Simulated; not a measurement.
The input, for the program:

```yaml
crystal:
  periodic: [false, false, false]
  atoms:
    - {symbol: Si, position_ang: [0.000000, 0.000000, 0.185667]}
    - {symbol: As, position_ang: [0.000000, 0.000000, -1.856233]}
    - {symbol: H, position_ang: [0.000000, 0.000000, 1.670567]}
basis:
  gaussian: {orbitals: "6-31G*"}
magnetization: {spin_polarized: false}
correlation: {method: ccsdt_q_b, electrons: outside_noble_gas}
accuracy: high
output: {forces: true}
```

```sh
$ dft run in.yaml --threads 1 --pin off --events-out ev --progress --plain --max-ram 2393MiB
```

The program prints:

```
912 factors; integrals over basis functions are off by at most 3.9e-9 eV
mean field evaluation 1: about -68662.3635 eV, gradient 1.4e1 eV
mean field evaluation 2: about -68662.3920 eV, gradient 1.4e1 eV
mean field evaluation 4: about -68663.4024 eV, gradient 2.0e0 eV
mean field evaluation 8: about -68663.4288 eV, gradient 1.1e-3 eV
mean field evaluation 16: about -68663.3672 eV, gradient 2.0e0 eV
mean field -68663.42881629 eV, -2523.3344672550 hartree, gradient 5.3e-8 eV, S^2 0.000000; 0 other end points of the search recorded, 0 dependent functions left out; unrestricted orbitals would lower it
19 core orbitals not correlated: weight in the atoms' cores, before any rotation towards them, 1.000 or more for the frozen orbitals, at most 0.000 for the correlated occupied ones
reference -68663.42881629 eV, -2523.3344672550 hartree; 5, 5 occupied and 32, 32 virtual orbitals, 912 factors
second order -5.17855746 eV of doubles, -0.00000000 eV of singles
cycle   1  -5.37235344 eV  change   -1.9e-1 eV  update   1.2e-1
cycle   2  -5.76769229 eV  change   -4.0e-1 eV  update   6.7e-2
cycle   3  -6.09600420 eV  change   -3.3e-1 eV  update   3.2e-2
cycle   4  -6.07725720 eV  change    1.9e-2 eV  update   1.2e-2
cycle   5  -6.07523443 eV  change    2.0e-3 eV  update   7.3e-3
cycle   6  -6.08559057 eV  change   -1.0e-2 eV  update   3.0e-3
cycle   7  -6.08763390 eV  change   -2.0e-3 eV  update   1.3e-3
cycle   8  -6.08706921 eV  change    5.6e-4 eV  update   3.9e-4
cycle   9  -6.08717592 eV  change   -1.1e-4 eV  update   1.7e-4
cycle  10  -6.08720213 eV  change   -2.6e-5 eV  update   5.6e-5
cycle  11  -6.08718884 eV  change    1.3e-5 eV  update   2.4e-5
cycle  12  -6.08720409 eV  change   -1.5e-5 eV  update   1.0e-5
cycle  13  -6.08720867 eV  change   -4.6e-6 eV  update   5.0e-6
cycle  14  -6.08721249 eV  change   -3.8e-6 eV  update   2.2e-6
cycle  15  -6.08721348 eV  change   -9.8e-7 eV  update   8.5e-7
cycle  16  -6.08721369 eV  change   -2.1e-7 eV  update   3.4e-7
cycle  17  -6.08721352 eV  change    1.7e-7 eV  update   1.8e-7
cycle  18  -6.08721346 eV  change    6.1e-8 eV  update   7.0e-8
cycle  19  -6.08721351 eV  change   -5.3e-8 eV  update   5.2e-8
cycle  20  -6.08721358 eV  change   -6.8e-8 eV  update   4.8e-8
cycle  21  -6.08721360 eV  change   -1.9e-8 eV  update   2.5e-8
cycle  22  -6.08721366 eV  change   -6.2e-8 eV  update   1.5e-8
cycle  23  -6.08721367 eV  change   -6.3e-9 eV  update   5.8e-9
cycle  24  -6.08721367 eV  change   -4.5e-9 eV  update   2.9e-9
cycle  25  -6.08721367 eV  change  -4.3e-10 eV  update   1.0e-9
perturbative correction -0.03624502 eV, -0.0013319797 hartree
the calculation of the forces begins
Total energy: -68669.55227498 eV, -2523.5595002112 hartree
Atom 0 at     0.000000     0.000000     0.185667 Å, force    -0.000000    -0.000000     1.267910 eV/Å
Atom 1 at     0.000000     0.000000    -1.856233 Å, force     0.000000     0.000000    -1.419843 eV/Å
Atom 2 at     0.000000     0.000000     1.670567 Å, force    -0.000000    -0.000000     0.151933 eV/Å
Dipole moment:    -0.000000    -0.000000     0.361845 e Å
```

Forces (eV/Å):
```
Si   0.000  0.000  1.268
As   0.000  0.000 -1.420
H    0.000  0.000  0.152
```

The T1 diagnostic is 0.022.

Ran on 1 thread of Arm Neoverse V1, shared host: 2 min wall, 1.5 GiB peak host memory.
